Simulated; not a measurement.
## How the smallest direct gap on the k points sampled of GaS (P6₃/mmc, No. 194) moves with the method

No measured value is used here.

```json
[
 {"level (code)": "PBEsol", "value (eV)": "1.89", "cell (Å³/atom)": "22.08"},
 {"level (code)": "dielectric-dependent PBEsol hybrid", "value (eV)": "2.96", "cell (Å³/atom)": "22.10"},
 {"level (code)": "HSE06", "value (eV)": "3.01", "cell (Å³/atom)": "22.10"},
 {"level (code)": "PBE0", "value (eV)": "3.68", "cell (Å³/atom)": "22.10"}
]
```

At these levels the smallest gap is indirect and lower: PBEsol 1.73, dielectric-dependent PBEsol hybrid 2.65, HSE06 2.56, PBE0 3.25 eV. Computed values are for a static lattice. Levels without +SOC have no spin–orbit coupling; where heavier elements are present it shifts gaps, mostly down, and can invert bands.  The dielectric-dependent PBEsol hybrid took an exact-exchange fraction of 0.161 (1/ε∞ as computed). PBEsol, dielectric-dependent PBEsol hybrid, HSE06, PBE0: the cell comes from a level without a dispersion term, which matters for the spacing of layers, chains or molecules. Values are at the PBEsol cell; PBEsol at the level's own equilibrium cell. Cutoffs and k meshes differ between the levels. The program's density-functional and Hartree–Fock values are scalar-relativistic unless marked +SOC, with PAW data made under PBE.

The program is a code for electronic structure.
